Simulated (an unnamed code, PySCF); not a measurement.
Atomisation energy: 6 cases among radicals of chlorinated organics, in kcal/mol, species as SMILES. Set-up: 6-311+G** with 5d, 6d on Na to Ar in the unnamed code; non-relativistic; frozen cores in correlated levels; 6-31G* and kin with 6d, 5d where marked; no dispersion term unless named; atomisation electronic, to ground-state atoms; spin-orbit terms left out; open shells spin-unrestricted. CBS marks a two-point X^-3 extrapolation of the correlation energy; Hartree-Fock from the larger set. [CCSD(T)-MP2]/basis is that difference in the basis named. First-principles rows: single points at B3LYP-D3(BJ) geometries (unnamed code).

Coupled cluster (unnamed code) is a level with limits of its own, used here on species with T1 under 0.025 (0.045 for open shells) and stable references: (a) RI-MP2/CBS(cc-pV(T+d)Z,cc-pV(Q+d)Z)+[CCSD(T)-MP2]/cc-pV(D+d)Z; (b) RI-MP2/CBS(aug-cc-pV(T+d)Z,aug-cc-pV(Q+d)Z)+[CCSD(T)-MP2]/aug-cc-pV(T+d)Z; (c) RI-MP2/CBS(cc-pV(T+d)Z,cc-pV(Q+d)Z)+[CCSD(T)-MP2]/cc-pV(T+d)Z; (d) CCSD(T)/CBS(cc-pV(T+d)Z,cc-pV(Q+d)Z).

| species | atoms | coupled cluster | difference of B3LYP/6-31G* (unnamed code) | difference of PBE0/6-31G* (unnamed code) | difference of M06-2X/6-311+G** (PySCF) | difference of B3LYP/def2-TZVPD (unnamed code) | difference of B3LYP-D3(BJ)/def2-TZVPD (unnamed code + dftd3) |
|---|---|---|---|---|---|---|---|
| Cl[C](Cl)F | 4 | 273.6 (c) | -5.8 | 5.8 | -5.3 | -3.8 | -0.1 |
| F[C](F)Cl | 4 | 307.5 (c) | 0.4 | 8.8 | -5.2 | -2.2 | 0.1 |
| Cl[CH]CCl | 7 | 564.9 (b) | -6.6 | 6.5 | -4.7 | -5.2 | 1.4 |
| [C](F)(F)C(Cl)Cl | 7 | 577.3 (c) | -4.7 | 12.5 | -6.2 | -9.1 | -1.6 |
| [CH2]CCCl | 10 | 877.6 (a) | -4.9 | 7.3 | -5.5 | -6.5 | 1.1 |
| Cl[CH]C[C@@H](Cl)C | 13 | 1156.7 (d) | -10.6 | 11.9 | -6.2 | -12.6 | 1.2 |

```json
[
 {"level": "B3LYP/6-31G* (unnamed code)", "cases": "6", "mean signed difference": "-5.37", "mean absolute difference": "5.50", "median absolute difference": "5.35", "largest absolute difference": "10.6"},
 {"level": "PBE0/6-31G* (unnamed code)", "cases": "6", "mean signed difference": "8.80", "mean absolute difference": "8.80", "median absolute difference": "8.05", "largest absolute difference": "12.5"},
 {"level": "M06-2X/6-311+G** (PySCF)", "cases": "6", "mean signed difference": "-5.52", "mean absolute difference": "5.52", "median absolute difference": "5.40", "largest absolute difference": "6.2"},
 {"level": "B3LYP/def2-TZVPD (unnamed code)", "cases": "6", "mean signed difference": "-6.57", "mean absolute difference": "6.57", "median absolute difference": "5.85", "largest absolute difference": "12.6"},
 {"level": "B3LYP-D3(BJ)/def2-TZVPD (unnamed code + dftd3)", "cases": "6", "mean signed difference": "0.35", "mean absolute difference": "0.92", "median absolute difference": "1.15", "largest absolute difference": "1.6"}
]
```

B3LYP/6-31G* lies above in 1 of 6 cases and within 2 kcal/mol in 1; mean signed difference -5.37 kcal/mol, mean absolute 5.50 kcal/mol (4.38 over the 4 cases of up to 7 atoms, 7.75 over the larger). These figures hold for the species listed.

How the rows were picked: cases drawn at random among the computed members of the class with clean coupled-cluster diagnostics. The batch they came from held 22 cases of this property in the class: 0 with a tabulated value, 14 with clean coupled cluster alone, 8 with neither, which enter no statistics. The levels are drawn from those run on every case listed, the commonest habits more often. No case is left out for the size of its miss. Left out are saddle points of the reference geometry, anions that the best level run finds unbound, excited spin states, species near biochemistry, 298 K rows of species without real B3LYP wavenumbers, cases with under five habitual levels, runs that failed or that the program found above a lower state of the same kind, table entries that another table contradicts, and a share of species set aside by lot.
